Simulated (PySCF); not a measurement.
# A workflow on CH8BN (SMILES [BH3-][NH2+]C), part 2 of 4

PySCF 2.14.0. The steps go on from the part before.

### 3 The harmonic vibrations at HF/6-31G (sfX2C) (run 2)

Input file input.py:

```python
from pyscf import gto, scf, symm
from pyscf.hessian import thermo

mol = gto.M(
    atom='''
B     -0.853518     1.171235    -0.230683
N     -0.330296    -0.446833     0.062376
C      1.139031    -0.599691     0.145547
H     -1.542774     1.449007     0.720765
H     -1.464989     1.113593    -1.270036
H      0.156366     1.825508    -0.301458
H     -0.769877    -0.731765     0.915963
H     -0.707451    -1.000951    -0.681755
H      1.505998     0.027908     0.940991
H      1.573288    -0.262249    -0.781195
H      1.421260    -1.628190     0.329855
''',
    max_memory=1860,
    cart=True,
    spin=0,
    verbose=3,
    basis='6-31g',
)

myscf = scf.RHF(mol)
myscf = myscf.sfx2c1e()
myscf.kernel()

energy = myscf.e_tot
print('E(%s) = %.9f' % ('HF', energy))
hess = myscf.Hessian().kernel()
modes = thermo.harmonic_analysis(mol, hess)
thermo.dump_normal_mode(mol, modes)
symm.geom.TOLERANCE = 1e-3  # for the symmetry number
th = thermo.thermo(myscf, modes['freq_au'], 298.15, 101325)
thermo.dump_thermo(mol, th)
```

The run is started by

```
$ OMP_NUM_THREADS=1 python input.py
```

Standard output:

```text
converged SCF energy = -121.635839638753
E(HF) = -121.635839639
Mode                                 0                   1                   2
Irrep
Freq [cm^-1]                     -181.3745            250.0410            356.3482
Reduced mass [au]                   1.1146              1.0733              2.4503
Force const [Dyne/A]               -0.0216              0.0395              0.1833
Char temp [K]                       0.0000            359.7533            512.7057
Normal mode                   x     y     z       x     y     z       x     y     z
       0   B                -0.00  0.00  0.01    0.00 -0.01 -0.05   -0.14  0.06 -0.02
       1   N                 0.00 -0.01 -0.07   -0.00  0.01  0.05    0.08  0.08 -0.01
       2   C                -0.00  0.01  0.06    0.00 -0.00 -0.01    0.06 -0.12  0.02
       3   H                 0.43  0.14  0.28    0.03  0.08 -0.05   -0.16 -0.07  0.00
       4   H                -0.45 -0.05  0.28   -0.03 -0.10 -0.03   -0.16 -0.07  0.01
       5   H                 0.02 -0.08 -0.48    0.01 -0.02 -0.14   -0.23  0.21 -0.04
       6   H                -0.08 -0.08 -0.13    0.03  0.04  0.08    0.05  0.10 -0.02
       7   H                 0.09  0.04 -0.14   -0.04 -0.01  0.09    0.05  0.10 -0.01
       8   H                -0.07  0.02  0.09   -0.02 -0.41  0.33    0.14 -0.20  0.04
       9   H                 0.07  0.01  0.09    0.00  0.50  0.18    0.14 -0.20  0.03
      10   H                -0.00  0.01  0.08    0.02 -0.09 -0.54   -0.12 -0.17  0.02
Mode                                 3                   4                   5
Irrep
Freq [cm^-1]                      585.4979            746.1710            977.9926
Reduced mass [au]                   4.8451              1.0793              1.3877
Force const [Dyne/A]                0.9786              0.3540              0.7820
Char temp [K]                     842.4011           1073.5739           1407.1136
Normal mode                   x     y     z       x     y     z       x     y     z
       0   B                -0.06  0.20 -0.04    0.00 -0.00 -0.02    0.09  0.04 -0.00
       1   N                 0.01 -0.16  0.03    0.00 -0.01 -0.07    0.05 -0.04  0.01
       2   C                 0.03 -0.01  0.00   -0.00  0.00  0.01   -0.10 -0.00 -0.00
       3   H                -0.02  0.14 -0.01    0.11 -0.28  0.16   -0.01 -0.37  0.04
       4   H                -0.02  0.14 -0.04   -0.12  0.31  0.05   -0.01 -0.37  0.08
       5   H                 0.04  0.04 -0.01   -0.01  0.02  0.13   -0.24  0.53 -0.10
       6   H                 0.01 -0.14  0.03    0.13  0.52  0.17   -0.04  0.08 -0.01
       7   H                 0.01 -0.14  0.01   -0.15 -0.43  0.32   -0.04  0.08 -0.02
       8   H                -0.03  0.05 -0.01   -0.13 -0.01  0.08   -0.13  0.05 -0.03
       9   H                -0.03  0.05 -0.01    0.13  0.04  0.08   -0.13  0.05 -0.00
      10   H                 0.20  0.03  0.00   -0.00  0.01  0.05    0.07  0.04 -0.00
Mode                                 6                   7                   8
Irrep
Freq [cm^-1]                     1035.4728           1103.1767           1166.9151
Reduced mass [au]                   1.1640              2.7132              1.1586
Force const [Dyne/A]                0.7354              1.9455              0.9296
Char temp [K]                    1489.8148           1587.2257           1678.9310
Normal mode                   x     y     z       x     y     z       x     y     z
       0   B                -0.00  0.01  0.08    0.04 -0.01  0.00    0.00 -0.01 -0.07
       1   N                 0.00 -0.01 -0.06   -0.15  0.01 -0.01   -0.00  0.01  0.06
       2   C                 0.00 -0.01 -0.04    0.16 -0.04  0.01    0.00 -0.01 -0.05
       3   H                -0.15  0.38 -0.14   -0.03 -0.07 -0.03    0.10 -0.30  0.08
       4   H                 0.16 -0.41  0.01   -0.04 -0.06  0.05   -0.11  0.30 -0.03
       5   H                 0.00 -0.02 -0.11   -0.14  0.26 -0.05   -0.00  0.00  0.02
       6   H                 0.28  0.05  0.11   -0.22  0.09 -0.01    0.28 -0.35  0.09
       7   H                -0.29 -0.01  0.10   -0.22  0.08 -0.03   -0.28  0.36 -0.06
       8   H                -0.34  0.03  0.09    0.03  0.07 -0.01   -0.30  0.02  0.08
       9   H                 0.33  0.01  0.12    0.03  0.07 -0.01    0.29  0.01  0.10
      10   H                -0.01  0.03  0.16    0.30  0.01  0.01   -0.01  0.03  0.15
Mode                                 9                  10                  11
Irrep
Freq [cm^-1]                     1230.5324           1295.1710           1295.9358
Reduced mass [au]                   1.2372              1.0796              1.0807
Force const [Dyne/A]                1.1038              1.0670              1.0693
Char temp [K]                    1770.4621           1863.4627           1864.5631
Normal mode                   x     y     z       x     y     z       x     y     z
       0   B                 0.04  0.02 -0.00    0.08  0.03 -0.00    0.00 -0.01 -0.08
       1   N                -0.07 -0.02  0.00    0.00 -0.00  0.00   -0.00  0.00  0.00
       2   C                 0.03  0.08 -0.01    0.00  0.01 -0.00    0.00 -0.00 -0.01
       3   H                 0.01 -0.05 -0.00   -0.51 -0.14 -0.36    0.29  0.32  0.05
       4   H                 0.01 -0.05  0.02   -0.54 -0.02  0.35   -0.29 -0.29  0.13
       5   H                -0.12  0.27 -0.05    0.20 -0.21  0.04   -0.03  0.12  0.73
       6   H                 0.18 -0.32  0.04   -0.00  0.01  0.00   -0.01 -0.02 -0.01
       7   H                 0.17 -0.31  0.08   -0.00  0.01 -0.01    0.01  0.02 -0.01
       8   H                 0.23 -0.18  0.10    0.02 -0.02  0.01   -0.03  0.00  0.00
       9   H                 0.23 -0.20 -0.02    0.03 -0.02 -0.00    0.03  0.00  0.01
      10   H                -0.48 -0.06 -0.01   -0.04  0.00 -0.00   -0.00  0.00  0.02
Mode                                12                  13                  14
Irrep
Freq [cm^-1]                     1299.3849           1419.5439           1479.9573
Reduced mass [au]                   1.1471              1.3204              1.2960
Force const [Dyne/A]                1.1411              1.5677              1.6725
Char temp [K]                    1869.5256           2042.4076           2129.3290
Normal mode                   x     y     z       x     y     z       x     y     z
       0   B                 0.03 -0.09  0.02    0.01  0.02 -0.00   -0.00  0.00  0.01
       1   N                 0.04 -0.02  0.00   -0.03  0.10 -0.02   -0.00  0.01  0.08
       2   C                -0.03 -0.02  0.00   -0.01 -0.08  0.01    0.00 -0.02 -0.11
       3   H                -0.11  0.47 -0.24   -0.02 -0.08  0.00   -0.02 -0.01  0.00
       4   H                -0.12  0.52  0.06   -0.02 -0.07  0.02    0.02  0.01  0.00
       5   H                -0.28  0.41 -0.08    0.04 -0.01  0.00    0.00 -0.00 -0.03
       6   H                 0.05 -0.04  0.00    0.30 -0.41 -0.00   -0.45  0.13 -0.11
       7   H                 0.05 -0.04  0.01    0.29 -0.38  0.16    0.46 -0.16 -0.03
       8   H                -0.07  0.04 -0.02   -0.19  0.14 -0.09   -0.33 -0.05  0.06
       9   H                -0.07  0.04  0.00   -0.19  0.16  0.02    0.32  0.07  0.07
      10   H                 0.05  0.01  0.00    0.29  0.00  0.01   -0.01  0.04  0.23
Mode                                15                  16                  17
Irrep
Freq [cm^-1]                     1621.3468           1659.7903           1662.6255
Reduced mass [au]                   1.1528              1.0471              1.0378
Force const [Dyne/A]                1.7855              1.6997              1.6903
Char temp [K]                    2332.7570           2388.0687           2392.1480
Normal mode                   x     y     z       x     y     z       x     y     z
       0   B                -0.00  0.01 -0.00    0.00 -0.00  0.00   -0.00  0.00  0.00
       1   N                 0.02 -0.01  0.00    0.00  0.02 -0.00    0.00 -0.00 -0.02
       2   C                 0.10  0.00  0.00   -0.01  0.05 -0.01    0.00 -0.01 -0.05
       3   H                -0.00 -0.01  0.01    0.00  0.01 -0.00    0.00  0.00 -0.00
       4   H                -0.00 -0.01 -0.00    0.00  0.01 -0.00   -0.00 -0.00 -0.00
       5   H                 0.01 -0.00  0.00   -0.00 -0.01  0.00   -0.00  0.00  0.00
       6   H                -0.01  0.02 -0.01    0.01 -0.02 -0.01    0.07 -0.02  0.01
       7   H                -0.01  0.02  0.00    0.01 -0.02  0.02   -0.07  0.02 -0.00
       8   H                -0.51  0.11  0.19   -0.17 -0.42  0.42    0.29 -0.37  0.13
       9   H                -0.49  0.03 -0.25   -0.14 -0.53 -0.27   -0.29  0.39 -0.02
      10   H                -0.47 -0.14  0.01    0.43  0.14 -0.01   -0.03  0.11  0.68
Mode                                18                  19                  20
Irrep
Freq [cm^-1]                     1861.9177           2534.1080           2576.3537
Reduced mass [au]                   1.0815              1.0228              1.1193
Force const [Dyne/A]                2.2090              3.8697              4.3774
Char temp [K]                    2678.8850           3646.0172           3706.7994
Normal mode                   x     y     z       x     y     z       x     y     z
       0   B                 0.00 -0.00  0.00    0.02 -0.03  0.01    0.00 -0.02 -0.10
       1   N                -0.07 -0.03  0.00    0.00 -0.00  0.00   -0.00  0.00  0.00
       2   C                -0.00 -0.01  0.00   -0.00  0.00 -0.00   -0.00  0.00  0.00
       3   H                 0.00 -0.00  0.00   -0.35  0.14  0.49   -0.39  0.15  0.52
       4   H                 0.00 -0.00  0.00   -0.31 -0.03 -0.53    0.35  0.03  0.57
       5   H                -0.00  0.01 -0.00    0.39  0.24 -0.03    0.00 -0.00 -0.02
       6   H                 0.45  0.35  0.36    0.00 -0.00  0.00    0.01 -0.01 -0.00
       7   H                 0.48  0.22 -0.42    0.00 -0.00 -0.00   -0.01  0.01 -0.01
       8   H                -0.03 -0.00  0.01    0.00 -0.00 -0.00    0.00 -0.00 -0.00
       9   H                -0.03 -0.00 -0.01    0.00 -0.00  0.00   -0.00  0.00 -0.00
      10   H                 0.03 -0.01  0.00    0.01  0.01 -0.00   -0.00  0.00  0.00
Mode                                21                  22                  23
Irrep
Freq [cm^-1]                     2588.0089           3218.8123           3311.1526
Reduced mass [au]                   1.1168              1.0399              1.0962
Force const [Dyne/A]                4.4071              6.3477              7.0813
Char temp [K]                    3723.5686           4631.1542           4764.0114
Normal mode                   x     y     z       x     y     z       x     y     z
       0   B                -0.09 -0.04  0.00    0.00 -0.00  0.00    0.00  0.00 -0.00
       1   N                 0.00 -0.00  0.00    0.00  0.00 -0.00   -0.00 -0.00  0.00
       2   C                -0.00  0.00 -0.00   -0.04  0.03 -0.01    0.02  0.08 -0.01
       3   H                 0.16 -0.08 -0.25   -0.00  0.00  0.00   -0.00 -0.00  0.00
       4   H                 0.14  0.01  0.27   -0.00  0.00 -0.00   -0.00 -0.00 -0.00
       5   H                 0.70  0.45 -0.05    0.00  0.00 -0.00   -0.01 -0.00  0.00
       6   H                -0.01  0.00  0.00   -0.00 -0.00 -0.00    0.00  0.01 -0.01
       7   H                -0.01  0.00 -0.00   -0.00 -0.00  0.00    0.00  0.01  0.01
       8   H                -0.00 -0.01 -0.00    0.12  0.24  0.28   -0.18 -0.32 -0.43
       9   H                -0.00 -0.01  0.00    0.15  0.13 -0.33   -0.22 -0.16  0.50
      10   H                 0.01  0.00  0.00    0.20 -0.77  0.14    0.13 -0.49  0.09
Mode                                24                  25                  26
Irrep
Freq [cm^-1]                     3345.3256           3728.1111           3811.1506
Reduced mass [au]                   1.1055              1.0501              1.0950
Force const [Dyne/A]                7.2893              8.5992              9.3711
Char temp [K]                    4813.1787           5363.9219           5483.3972
Normal mode                   x     y     z       x     y     z       x     y     z
       0   B                -0.00  0.00  0.00    0.00  0.00 -0.00    0.00 -0.00 -0.00
       1   N                -0.00  0.00  0.00    0.04  0.04 -0.00    0.00 -0.01 -0.08
       2   C                 0.00 -0.01 -0.09   -0.00  0.00 -0.00    0.00 -0.00 -0.00
       3   H                -0.00  0.00  0.00    0.00 -0.00  0.00   -0.00 -0.00  0.00
       4   H                 0.00 -0.00  0.00    0.00 -0.00  0.00    0.00  0.00  0.00
       5   H                -0.00  0.00  0.00   -0.00 -0.00  0.00   -0.00  0.00  0.00
       6   H                 0.00  0.01 -0.02   -0.29 -0.17  0.60   -0.30 -0.19  0.57
       7   H                 0.00 -0.01 -0.01   -0.25 -0.36 -0.53    0.25  0.37  0.50
       8   H                 0.22  0.40  0.49   -0.01 -0.01 -0.01    0.01  0.01  0.01
       9   H                -0.27 -0.22  0.57   -0.01 -0.00  0.01   -0.01 -0.00  0.01
      10   H                 0.00 -0.00 -0.02    0.00 -0.01  0.00    0.00 -0.00 -0.00
temperature 298.1500 [K]
pressure 101325.00 [Pa]
Rotational constants [GHz] 27.86986 7.98380 7.05931
Symmetry number 1
Zero-point energy (ZPE) 0.10516 [Eh]   276103.160 [J/mol]
                           tot       elec      trans        rot        vib
Entropy [J/mol/K]       268.755      0.000    156.191     95.568     16.996
Cv [J/mol/K]             55.691      0.000     12.472     12.472     30.748
Cp [J/mol/K]             64.005      0.000     20.786     12.472     30.748
Internal energy [J/mol]                      3718.434   3718.434 279491.229
Internal energy [Eh]   -121.52655  -121.63584
Enthalpy [J/mol]                             6197.391   3718.434 279491.229
Enthalpy [Eh]          -121.52561
Gibbs free energy [J/mol]                  -40371.066 -24775.120 274423.930
Gibbs free energy [Eh] -121.55613
```

It took 32 s on 1 thread of Arm Neoverse V1, shared host; peak memory 0.15 GiB.

(Continued in part 3 of 4.)
